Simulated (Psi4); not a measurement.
**SiH4S (Si(SH)H3): B3LYP/cc-pVDZ (density fitting with cc-pvqz-jkfit, sweep point 5)**

What is the vertical ionisation energy of SiH4S (Si(SH)H3) at B3LYP/cc-pVDZ (density fitting with cc-pvqz-jkfit, sweep point 5)? 

The results are computed with Psi4 1.11.

2 further runs of the same task are left out: 2 set aside as unsound or not needed.

### Step 1. The molecule

The species is SiH4S (6 atoms), meant as a singlet with charge 0. As SMILES, `[H][Si]([H])([H])S`. The coordinates come from a GFN2-xTB relaxation.

Bond lengths: Si1–S2 2.147 Å, S2–H3 1.325 Å, Si1–H4 1.452 Å, Si1–H5 1.457 Å, Si1–H6 1.458 Å. Angles: Si1–S2–H3 97.0°, S2–Si1–H4 103.2°, S2–Si1–H5 107.7°, S2–Si1–H6 107.7°, H4–Si1–H5 113.2°, H4–Si1–H6 113.1°, H5–Si1–H6 111.3°.

### Step 2. The energy at B3LYP/cc-pVDZ (density fitting with cc-pvqz-jkfit, sweep point 5)

Contents of job.in:

```
memory 1600 mb

molecule {
  0 1
  Si     0.201210    -0.014540    -0.544580
  S      0.253720     0.019820     1.601470
  H     -1.056810     0.059910     1.795240
  H      1.606010    -0.020690    -0.909950
  H     -0.503230     1.180600    -0.990160
  H     -0.500900    -1.225100    -0.952020
  symmetry c1
}

set puream true
set scf_type df
set dft_radial_points 99
set dft_spherical_points 590
set df_basis_scf cc-pvqz-jkfit

e, wfn = energy('b3lyp/cc-pVDZ', return_wfn=True)
print_variables()
```

Command:

```
psi4 -n 1 job.in job.out
```

job.out:

```text
[...]
  Running in c1 symmetry.
[...]
  Nuclear repulsion =   89.527504102436609
[...]
  Multiplicity = 1
[...]
  Nalpha       = 17
  Nbeta        = 17
[...]
    Number of basis functions: 56
[...]
   @DF-RKS iter   1:  -690.08218253482119   -2.09502e-01   4.96547e-03 DIIS/ADIIS
[...]
   @DF-RKS iter   8:  -690.13689900345616   -4.72164e-09   1.46202e-07 DIIS
[...]
    Orbital Energies [Eh]
    ---------------------
    Doubly Occupied:
       1A    -88.865592     2A    -66.157829     3A     -7.930971
       4A     -5.894485     5A     -5.891070     6A     -5.885680
       7A     -5.306762     8A     -3.666564     9A     -3.664168
      10A     -3.663917    11A     -0.733654    12A     -0.546961
      13A     -0.417479    14A     -0.372684    15A     -0.364351
      16A     -0.321082    17A     -0.254003
[...]
  @DF-RKS Final Energy:  -690.13689900345616
   => Energetics <=
    Nuclear Repulsion Energy =             89.5275041024366089
    One-Electron Energy =               -1131.8342458896022436
    Two-Electron Energy =                 390.9688207865622758
    DFT Exchange-Correlation Energy =     -38.7989780028527278
    Empirical Dispersion Energy =           0.0000000000000000
    VV10 Nonlocal Energy =                  0.0000000000000000
    Total Energy =                       -690.1368990034562785
[...]
 Multipole Moments:
 ------------------------------------------------------------------------------------
     Multipole            Electronic (a.u.)      Nuclear  (a.u.)        Total (a.u.)
 ------------------------------------------------------------------------------------
 L = 1.  Multiply by 2.5417464519 to convert [e a0] to [Debye]
 Dipole X            :          0.8744965           -1.2039031           -0.3294066
 Dipole Y            :          0.0218749           -0.0178975            0.0039774
 Dipole Z            :          2.6101288           -3.0322731           -0.4221443
 Magnitude           :                                                    0.5354721
[...]
```

It took 5.4 s on 1 thread of AMD EPYC 9R45 (Zen 5), shared host; peak memory 0.79 GiB.

### Step 3. The doublet cation, same level

Contents of input.dat:

```
memory 1600 mb

molecule system {
  1 2
  Si     0.201210    -0.014540    -0.544580
  S      0.253720     0.019820     1.601470
  H     -1.056810     0.059910     1.795240
  H      1.606010    -0.020690    -0.909950
  H     -0.503230     1.180600    -0.990160
  H     -0.500900    -1.225100    -0.952020
  units angstrom
  symmetry c1
}

set reference uks
set puream true
set scf_type df
set dft_radial_points 99
set dft_spherical_points 590
set df_basis_scf cc-pvqz-jkfit
set maxiter 150

e, wfn = energy('b3lyp/cc-pVDZ', return_wfn=True)
print_variables()
```

Command:

```
psi4 -i input.dat -o output.dat -n 1
```

output.dat:

```text
[...]
  Running in c1 symmetry.
[...]
  Nuclear repulsion =   89.527504102436609
[...]
  Multiplicity = 2
[...]
  Nalpha       = 17
  Nbeta        = 16
[...]
    Number of basis functions: 56
[...]
   @DF-UKS iter   1:  -689.75804985698380    1.14630e-01   2.84941e-03 ADIIS/DIIS
[...]
   @DF-UKS iter   9:  -689.78189866880814   -7.97684e-09   4.51433e-07 DIIS
[...]
   @S^2 Observed:                7.541654538E-01
[...]
    Orbital Energies [Eh]
    ---------------------
    Alpha Occupied:
       1A    -89.206239     2A    -66.381938     3A     -8.269138
       4A     -6.237236     5A     -6.228184     6A     -6.224168
       7A     -5.533737     8A     -3.894801     9A     -3.890424
      10A     -3.889508    11A     -1.050844    12A     -0.785258
      13A     -0.696486    14A     -0.623542    15A     -0.604979
      16A     -0.576379    17A     -0.565747
    Alpha Virtual:
      18A     -0.219757    19A     -0.214592    20A     -0.158016
      21A     -0.156593    22A     -0.132230    23A      0.023138
      24A      0.030781    25A      0.053359    26A      0.065492
[...]
  @DF-UKS Final Energy:  -689.78189866880814
   => Energetics <=
    Nuclear Repulsion Energy =             89.5275041024366089
    One-Electron Energy =               -1122.5638386435662142
    Two-Electron Energy =                 381.8026144906560262
    DFT Exchange-Correlation Energy =     -38.5481786183345463
    Empirical Dispersion Energy =           0.0000000000000000
    VV10 Nonlocal Energy =                  0.0000000000000000
    Total Energy =                       -689.7818986688082532
[...]
 Multipole Moments:
 ------------------------------------------------------------------------------------
     Multipole            Electronic (a.u.)      Nuclear  (a.u.)        Total (a.u.)
 ------------------------------------------------------------------------------------
 L = 1.  Multiply by 2.5417464519 to convert [e a0] to [Debye]
 Dipole X            :          0.6687329           -1.2039031           -0.5351703
 Dipole Y            :          0.0278616           -0.0178975            0.0099641
 Dipole Z            :          3.0799298           -3.0322731            0.0476567
 Magnitude           :                                                    0.5373804
[...]
```

Wall time 8.4 s (1 thread of AMD EPYC 9R45 (Zen 5), shared host); peak memory 0.81 GiB.

### Step 4. Outcome

At B3LYP/cc-pVDZ (density fitting with cc-pvqz-jkfit, sweep point 5):

```
                                          quantity          value
                       singlet SiH4S: total energy  -690.13690 Eh
                      singlet SiH4S: dipole moment         1.36 D
                        singlet SiH4S: HOMO energy       -6.91 eV
                        singlet SiH4S: LUMO energy        0.14 eV
                      singlet SiH4S: HOMO–LUMO gap        7.06 eV
                      doublet cation: total energy  -689.78190 Eh
doublet cation: HOMO energy (highest over α and β)      -15.39 eV
 doublet cation: LUMO energy (lowest over α and β)      -12.35 eV
                              doublet cation: ⟨S²⟩          0.754
vertical ionisation energy (to the doublet cation)       9.660 eV
```

What this shows: Removing an electron at fixed nuclei costs 9.66 eV (223 kcal/mol). −ε(HOMO) before ionisation, 6.91 eV, is 2.75 eV below this ionisation energy.
